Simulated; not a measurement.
# Nudged elastic band run: CH₇BS

Input file:

```yaml
crystal:
  periodic: [false, false, false]
  atoms:
    - { symbol: B, position_ang: [0.141273, 0.006691, 0.158038] }
    - { symbol: H, position_ang: [0.211263, -0.649678, 1.180818] }
    - { symbol: C, position_ang: [1.42197, 0.014832, -0.800046] }
    - { symbol: H, position_ang: [1.493706, -0.984032, -1.263709] }
    - { symbol: H, position_ang: [1.364089, 0.734855, -1.632462] }
    - { symbol: H, position_ang: [2.379547, 0.176016, -0.27718] }
    - { symbol: H, position_ang: [-0.949162, -0.018266, -0.389677] }
    - { symbol: S, position_ang: [0.016511, 1.964127, 0.893755] }
    - { symbol: H, position_ang: [1.063684, 2.017332, 1.754426] }
    - { symbol: H, position_ang: [-0.878081, 1.803223, 1.898337] }
basis:
  gaussian: { orbitals: cc-pVDZ }
hamiltonian:
  xc: r2scanh
  dispersion: d4
neb:
  order_check: false
  images: 1
  f_tol: 0.05
  max_iterations: 60
  climbing: true
  final_atoms:
    - { symbol: B, position_ang: [0.1392841, 1.01774888, -0.42355091] }
    - { symbol: H, position_ang: [-0.49841597, -1.21823342, 2.3093213] }
    - { symbol: C, position_ang: [1.4165481, 0.1830352, -0.74515378] }
    - { symbol: H, position_ang: [1.25099874, -0.86831627, -0.45493665] }
    - { symbol: H, position_ang: [1.57180781, 0.15644279, -1.83734593] }
    - { symbol: H, position_ang: [2.342831, 0.53427737, -0.27033457] }
    - { symbol: H, position_ang: [-0.9386168, 0.72430915, -0.87761126] }
    - { symbol: S, position_ang: [0.08777962, 2.47357456, 0.62301459] }
    - { symbol: H, position_ang: [1.400762, 2.52564953, 0.96164847] }
    - { symbol: H, position_ang: [-0.5081786, -0.46338779, 2.23724874] }
  initial_path:
    images:
      - { positions_ang: [[0.141273, 0.006691, 0.158038], [0.211263, -0.649678, 1.180818], [1.42197, 0.014832, -0.800046], [1.493706, -0.984032, -1.263709], [1.364089, 0.734855, -1.632462], [2.379547, 0.176016, -0.27718], [-0.949162, -0.018266, -0.389677], [0.016511, 1.964127, 0.893755], [1.063684, 2.017332, 1.754426], [-0.878081, 1.803223, 1.898337]] }
      - { positions_ang: [[-0.02434905, 0.03990481, -0.02356729], [-0.0370188, -0.01975036, 1.51522469], [1.36589096, -0.00193106, -0.81437056], [1.64173603, -1.05662904, -1.02332103], [1.26418068, 0.55002094, -1.77197749], [2.15767453, 0.47164683, -0.19722732], [-1.04850986, 0.11711531, -0.62447363], [0.17656097, 2.07956195, 0.74830155], [0.71975321, 2.03973543, 2.03793932], [0.04888132, 0.8454252, 1.67577175]] }
      - { positions_ang: [[0.1392841, 1.01774888, -0.42355091], [-0.49841597, -1.21823342, 2.3093213], [1.4165481, 0.1830352, -0.74515378], [1.25099874, -0.86831627, -0.45493665], [1.57180781, 0.15644279, -1.83734593], [2.342831, 0.53427737, -0.27033457], [-0.9386168, 0.72430915, -0.87761126], [0.08777962, 2.47357456, 0.62301459], [1.400762, 2.52564953, 0.96164847], [-0.5081786, -0.46338779, 2.23724874]] }
```

Command:

```bash
$ dft run input.yaml --threads 2 --pin off --max-ram 3072MiB --backend cpu --events-out ev --progress --plain --runs-dir out
```

Output, in part (warnings, iteration lines, the closing report on the highest movable image, with atoms numbered from 0):

```
NEB end point (image 0): max|allowed force component| = 1.445e-2 eV/Å (the criterion of neb.relax_end_points is 1.000e-2)
NEB end point (image 2): max|allowed force component| = 5.495e-3 eV/Å (the criterion of neb.relax_end_points is 1.000e-2)
NEB iter   1: max|band force component| = 4.511e0 eV/Å  barrier→ = 3.0893 eV  barrier← = 3.5566 eV  Δτ_max = 0.1667 Å  (77 SCF iters)
NEB iter   2: max|band force component| = 3.635e0 eV/Å  barrier→ = 2.4982 eV  barrier← = 2.9655 eV  Δτ_max = 0.1865 Å  (28 SCF iters)
NEB iter   3: max|band force component| = 3.317e0 eV/Å  barrier→ = 1.8774 eV  barrier← = 2.3447 eV  Δτ_max = 0.1879 Å  (27 SCF iters)
NEB iter   4: max|band force component| = 2.277e0 eV/Å  barrier→ = 1.1931 eV  barrier← = 1.6604 eV  Δτ_max = 0.2000 Å  (27 SCF iters)
NEB iter   5: max|band force component| = 1.278e0 eV/Å  barrier→ = 0.6381 eV  barrier← = 1.1054 eV  Δτ_max = 0.2000 Å  (27 SCF iters)
NEB iter   6: max|band force component| = 9.173e-1 eV/Å  barrier→ = 0.3530 eV  barrier← = 0.8204 eV  Δτ_max = 0.1974 Å  (29 SCF iters)
NEB iter   7: max|band force component| = 7.731e-1 eV/Å  barrier→ = 0.3304 eV  barrier← = 0.7978 eV  Δτ_max = 0.1949 Å  (26 SCF iters)
NEB iter   8: max|band force component| = 5.628e-1 eV/Å  barrier→ = 0.1710 eV  barrier← = 0.6383 eV  Δτ_max = 0.1984 Å  (27 SCF iters)
NEB iter   9: max|band force component| = 4.556e-1 eV/Å  barrier→ = 0.1000 eV  barrier← = 0.5673 eV  CI = image 1  Δτ_max = 0.2000 Å  (27 SCF iters)
NEB iter  10: max|band force component| = 1.307e0 eV/Å  barrier→ = 0.3528 eV  barrier← = 0.8201 eV  CI = image 1  Δτ_max = 0.1015 Å  (29 SCF iters)
NEB iter  11: max|band force component| = 8.911e-1 eV/Å  barrier→ = 0.4098 eV  barrier← = 0.8771 eV  CI = image 1  Δτ_max = 0.1894 Å  (27 SCF iters)
NEB iter  12: max|band force component| = 1.121e0 eV/Å  barrier→ = 0.5950 eV  barrier← = 1.0623 eV  CI = image 1  Δτ_max = 0.0999 Å  (29 SCF iters)
NEB iter  13: max|band force component| = 1.079e0 eV/Å  barrier→ = 0.5607 eV  barrier← = 1.0280 eV  CI = image 1  Δτ_max = 0.0502 Å  (27 SCF iters)
NEB iter  14: max|band force component| = 8.079e-1 eV/Å  barrier→ = 0.5414 eV  barrier← = 1.0087 eV  CI = image 1  Δτ_max = 0.0348 Å  (27 SCF iters)
NEB iter  15: max|band force component| = 2.965e-1 eV/Å  barrier→ = 0.5106 eV  barrier← = 0.9779 eV  CI = image 1  Δτ_max = 0.0148 Å  (28 SCF iters)
NEB iter  16: max|band force component| = 1.584e-1 eV/Å  barrier→ = 0.5062 eV  barrier← = 0.9735 eV  CI = image 1  Δτ_max = 0.0333 Å  (28 SCF iters)
NEB iter  17: max|band force component| = 1.124e-1 eV/Å  barrier→ = 0.5047 eV  barrier← = 0.9720 eV  CI = image 1  Δτ_max = 0.0111 Å  (27 SCF iters)
NEB iter  18: max|band force component| = 3.618e-2 eV/Å  barrier→ = 0.5035 eV  barrier← = 0.9708 eV  CI = image 1  Δτ_max = 0.0000 Å  (47 SCF iters)
Total energy: -12659.95484313 eV, -465.2447592596 hartree
Atom 0 at     0.009975     0.236753     0.133569 Å, force     0.019317    -0.018883     0.012965 eV/Å
Atom 1 at    -0.003736    -0.462641     1.223505 Å, force     0.000112     0.016192    -0.010601 eV/Å
Atom 2 at     1.372278     0.068974    -0.652189 Å, force    -0.036493     0.029174     0.032462 eV/Å
Atom 3 at     1.475345    -0.960326    -1.030279 Å, force     0.000628    -0.008447    -0.007610 eV/Å
Atom 4 at     1.397057     0.742966    -1.522592 Å, force     0.012309    -0.008238    -0.005356 eV/Å
Atom 5 at     2.262873     0.281338    -0.040322 Å, force    -0.004449    -0.006482    -0.005060 eV/Å
Atom 6 at    -1.080666     0.076933    -0.354822 Å, force     0.006720    -0.002821     0.001837 eV/Å
Atom 7 at    -0.186148     2.137468     0.971874 Å, force     0.002382     0.022465     0.010305 eV/Å
Atom 8 at     1.120875     2.303098     1.290677 Å, force    -0.007203     0.000175    -0.004622 eV/Å
Atom 9 at    -0.103055     0.640537     1.502879 Å, force     0.006677    -0.023134    -0.024320 eV/Å
Dipole moment:     0.242620     0.005096     0.203996 e Å
```

The forces met the threshold. Another band between the same ends (9 images) ends at a top of the same energy, where a vibrational analysis finds 1 clearly imaginary mode. So few images can step over the top or miss a turn of the path. The orbitals stay closed-shell, which can raise the energy where a bond breaks towards radicals; this wasn't checked here.

Final band (atoms are numbered from 1 in the order of the input):

| image | path coordinate (Å) | energy (eV) | B1–H2 (Å) | S8–H10 (Å) | H2–H10 (Å) |
| --- | --- | --- | --- | --- | --- |
| 0 | 0.00 | 0.00 | 1.22 | 1.35 | 2.78 |
| 1 | 1.68 | 0.50 | 1.30 | 1.59 | 1.14 |
| 2 | 4.30 | -0.47 | 3.59 | 3.40 | 0.76 |

Time of the run: 50 s on 2 threads of Arm Neoverse V1 (shared host), peak memory 0.17 GiB.
